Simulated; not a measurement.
Input file:

```yaml
crystal:
  periodic: [false, false, false]
  atoms:
    - {symbol: B, position_ang: [-1.338695, 0.000000, 0.000000]}
    - {symbol: H, position_ang: [-1.935429, 1.033571, 0.000000]}
    - {symbol: H, position_ang: [-1.935429, -1.033571, 0.000000]}
    - {symbol: H, position_ang: [0.040305, 0.000000, 0.000000]}
    - {symbol: B, position_ang: [1.349305, 0.000000, 0.000000]}
    - {symbol: H, position_ang: [1.858378, 0.000000, 1.077008]}
    - {symbol: H, position_ang: [1.858378, 0.000000, -1.077008]}
basis:
  gaussian: {orbitals: STO-3G}
correlation: {active_space: {window: {electrons: 3, orbitals: 3}}}
accuracy: high
magnetization: {spin_polarized: true, initial_magnetization: 1}
```

```sh
$ dft run in.yaml --threads 1 --pin off --events-out ev --progress --plain --max-ram 2393MiB
```

(1) What does the program do with this input?

## Answers

(1) Refused. The input was made wrong on purpose (active space on unrestricted orbitals), so the run isn't a sound calculation of what was asked.
```
Error: invalid value for `correlation.active_space`: it starts from restricted Hartree–Fock orbitals; set hamiltonian.xc: hf without magnetization.spin_polarized
```

Time and hardware: the run behind this (7 atoms in its input) lasted 0.03 s of wall time on one thread of Intel Xeon 6975P-C. The host was shared, and the program was a development build.
